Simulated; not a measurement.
Rock-salt YN was calculated with HSE06 (PAW).

Settings: plane-wave cutoff 520 eV, 10×10×10 k mesh, finite displacements, scalar-relativistic PAW data made under PBE.

Cell (relaxed at this level):

YN has the cubic space group Fm-3m (No. 225), the rock salt structure, Pearson symbol cF8. Conventional cell: a = b = c = 4.882 Å, α = β = γ = 90.00°. Y on 4a sees 6 N at 2.441 Å (octahedral). N on 4b is coordinated by 6 Y at 2.441 Å (octahedral). (Neighbours: up to the widest gap in distance over summed covalent radii, below 1.35, at either atom; cation-cation and far metal-metal contacts left out.)
(The calculation used a cell of 2 atoms; values per cell refer to that cell.)

Question: What does this level give for the TO(Γ) frequency?

Answer: 
- TO(Γ) frequency: 201 cm⁻¹

The result took roughly 60 core-minutes.
